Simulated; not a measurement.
**C₂H₇FO: geometry optimisation**

The task: find the minimum of C₂H₇FO nearest to the start.

Program: an electronic-structure code. Level of theory: RKS B3LYP-D4/def2-SVPD. These are calculated values, not measurements.

## 1. The starting structure

11 atoms, charge 0, spin multiplicity 1.

Atoms are counted from 1 here; the program's logs count them from 0.

Bond lengths: F1–H2 0.966 Å, C3–C4 1.520 Å, C3–H6 1.107 Å, C3–H7 1.106 Å, C3–H8 1.109 Å, C4–O5 1.442 Å, C4–H9 1.106 Å, C4–H10 1.111 Å, O5–H11 0.974 Å. Angles: C4–C3–H6 110.1°, C4–C3–H7 110.9°, C4–C3–H8 111.3°, H6–C3–H7 108.5°, H6–C3–H8 107.5°, H7–C3–H8 108.5°, C3–C4–O5 112.2°, C3–C4–H9 111.1°, C3–C4–H10 111.2°, O5–C4–H9 104.7°, O5–C4–H10 109.9°, H9–C4–H10 107.4°, C4–O5–H11 109.5°.

As a file:

```mol
C2H7FO
  3D, bonds by distance, orders not assigned

 11  9  0  0  0  0  0  0  0  0999 V2000
    0.3910    0.6783   -3.1916 F   0  0
    0.3778    0.2189   -2.3422 H   0  0
   -0.0453   -0.2681    1.5210 C   0  0
   -0.1111    0.3978    0.1567 C   0  0
    0.3025   -0.4878   -0.9037 O   0  0
   -0.3347    0.4526    2.3099 H   0  0
    0.9778   -0.6300    1.7343 H   0  0
   -0.7432   -1.1272    1.5832 H   0  0
    0.5872    1.2529    0.0962 H   0  0
   -1.1310    0.7871   -0.0507 H   0  0
   -0.2710   -1.2745   -0.9129 H   0  0
  1  2  8  0
  3  4  8  0
  3  6  8  0
  3  7  8  0
  3  8  8  0
  4  5  8  0
  4  9  8  0
  4 10  8  0
  5 11  8  0
M  END
```

## 2. Relaxation

The input, input.yaml:

```yaml
crystal:
  periodic: [false, false, false]
  atoms:
    - { symbol: F, position_ang: [0.391043, 0.67829, -3.19164] }
    - { symbol: H, position_ang: [0.377814, 0.218896, -2.342237] }
    - { symbol: C, position_ang: [-0.045261, -0.26811, 1.520981] }
    - { symbol: C, position_ang: [-0.111121, 0.397833, 0.15671] }
    - { symbol: O, position_ang: [0.302532, -0.487774, -0.903749] }
    - { symbol: H, position_ang: [-0.334676, 0.45264, 2.309868] }
    - { symbol: H, position_ang: [0.977766, -0.629988, 1.734263] }
    - { symbol: H, position_ang: [-0.743216, -1.127189, 1.583222] }
    - { symbol: H, position_ang: [0.587206, 1.252904, 0.096201] }
    - { symbol: H, position_ang: [-1.130958, 0.787108, -0.050677] }
    - { symbol: H, position_ang: [-0.271029, -1.274508, -0.912941] }
basis:
  gaussian: { orbitals: def2-SVPD }
hamiltonian:
  xc: { name: B3LYP }
  dispersion: d4
output:
  forces: true
relax:
  f_tol: 0.003
  max_steps: 120
```

Run with:

```console
> dft run input.yaml --threads 1 --pin off --max-ram 2560MiB --backend cpu --events-out ev --progress --plain --runs-dir out
```

The log of the run, cut to the lines that bear on the results:

```text
Warning: RAYON_NUM_THREADS=1 ignored (pool sized by the plan → 1); use --threads N
[...]
Functional definition: B3LYP
[...]
1156 factors; their error is unknown
[...]
mean field -6948.05585156 eV, -255.3363429836 hartree, gradient 4.3e-5 eV, S^2 0.000000; 0 other end points of the search recorded, 0 dependent functions left out
[...]
reference -6948.05612315 eV, -255.3363529640 hartree; 18, 18 occupied and 124, 124 virtual orbitals, 1156 factors
relax step   1: F+E_penalty+E_count = -6948.25233119 eV  Δ(F+E_penalty+E_count) = +0.000e0 eV  max|allowed force component| = 4.692e-1 eV/Å  Δτ_max = 0.0000 Å  (27 SCF iters, accepted)
[...]
relax step   3: F+E_penalty+E_count = -6948.26460156 eV  Δ(F+E_penalty+E_count) = -1.889e-3 eV  max|allowed force component| = 4.643e-2 eV/Å  Δτ_max = 0.0176 Å  (30 SCF iters, accepted)
[...]
relax step   5: F+E_penalty+E_count = -6948.26511759 eV  Δ(F+E_penalty+E_count) = -8.349e-5 eV  max|allowed force component| = 1.847e-2 eV/Å  Δτ_max = 0.0137 Å  (30 SCF iters, accepted)
[...]
relax step   7: F+E_penalty+E_count = -6948.26570007 eV  Δ(F+E_penalty+E_count) = -1.413e-4 eV  max|allowed force component| = 1.929e-2 eV/Å  Δτ_max = 0.0234 Å  (30 SCF iters, accepted)
[...]
relax step   9: F+E_penalty+E_count = -6948.26589751 eV  Δ(F+E_penalty+E_count) = -4.789e-5 eV  max|allowed force component| = 1.421e-2 eV/Å  Δτ_max = 0.0193 Å  (30 SCF iters, accepted)
[...]
relax step  11: F+E_penalty+E_count = -6948.26590997 eV  Δ(F+E_penalty+E_count) = -3.815e-6 eV  max|allowed force component| = 1.438e-3 eV/Å  Δτ_max = 0.0025 Å  (31 SCF iters, accepted)
1156 factors; their error is unknown
[...]
mean field -6948.07024402 eV, -255.3368718966 hartree, gradient 1.5e-5 eV, S^2 0.000000; 1 other end points of the search recorded, 0 dependent functions left out
[...]
reference -6948.07051640 eV, -255.3368819064 hartree; 18, 18 occupied and 124, 124 virtual orbitals, 1156 factors
Total energy: -6948.26618235 eV, -255.3440724972 hartree
Atom 0 at     0.577110     0.656701    -3.193213 Å, force     0.000131    -0.000081     0.000399 eV/Å
Atom 1 at     0.444259     0.215984    -2.360340 Å, force    -0.000282     0.000293    -0.000133 eV/Å
Atom 2 at    -0.013879    -0.267605     1.520937 Å, force    -0.000190    -0.000567     0.000695 eV/Å
Atom 3 at    -0.175148     0.399744     0.166758 Å, force    -0.000132     0.001438    -0.000481 eV/Å
Atom 4 at     0.186180    -0.473295    -0.913165 Å, force     0.001118     0.000168    -0.000274 eV/Å
Atom 5 at    -0.271945     0.439881     2.322359 Å, force    -0.000102     0.000162     0.000057 eV/Å
Atom 6 at     1.021697    -0.602617     1.668886 Å, force     0.000797    -0.000253     0.000137 eV/Å
Atom 7 at    -0.680832    -1.138405     1.616636 Å, force    -0.000254    -0.000302     0.000191 eV/Å
Atom 8 at     0.496479     1.261864     0.069158 Å, force     0.000128    -0.000008    -0.000349 eV/Å
Atom 9 at    -1.205699     0.763557     0.023690 Å, force    -0.000521     0.000241    -0.000153 eV/Å
Atom 10 at    -0.378122    -1.255707    -0.921705 Å, force    -0.000693    -0.001091    -0.000090 eV/Å
Dipole moment:    -0.355578    -0.296244     0.872985 e Å
```

Wall time 2.7 min (1 thread of Intel Xeon at 2.50GHz (Skylake/Cascade Lake), shared host); peak memory 0.28 GiB.

Energy and force along the way:

```tsv
step	energy from step 1 (eV)	largest force component (eV/Å)
1	0.0000	0.4692
2	-0.0104	0.1961
3	-0.0123	0.0464
4	-0.0127	0.0277
5	-0.0128	0.0185
6	-0.0132	0.0294
7	-0.0134	0.0193
8	-0.0135	0.0102
9	-0.0136	0.0142
10	-0.0136	0.0094
11	-0.0136	0.0014
```

Bonds that changed most:

```tsv
bond	before (Å)	after (Å)	change (Å)
F1–H2	0.966	0.952	-0.014
O5–H11	0.974	0.965	-0.009
C4–H10	1.111	1.102	-0.009
C4–H9	1.106	1.097	-0.008
C3–H8	1.109	1.101	-0.008
C3–H7	1.106	1.098	-0.007
C3–H6	1.107	1.100	-0.007
C4–O5	1.442	1.435	-0.007
```

## 3. Results

| quantity | value |
| --- | --- |
| energy gained | 0.0136 eV |
| root mean square move | 0.099 Å |
| dipole moment | 4.75 D |

Bond lengths: F1–H2 0.952 Å, C3–C4 1.518 Å, C3–H6 1.100 Å, C3–H7 1.098 Å, C3–H8 1.101 Å, C4–O5 1.435 Å, C4–H9 1.097 Å, C4–H10 1.102 Å, O5–H11 0.965 Å. Angles: C4–C3–H6 110.0°, C4–C3–H7 110.8°, C4–C3–H8 111.2°, H6–C3–H7 108.6°, H6–C3–H8 107.7°, H7–C3–H8 108.6°, C3–C4–O5 112.2°, C3–C4–H9 111.1°, C3–C4–H10 111.1°, O5–C4–H9 104.9°, O5–C4–H10 109.8°, H9–C4–H10 107.5°, C4–O5–H11 110.7°. No frequencies were computed here.
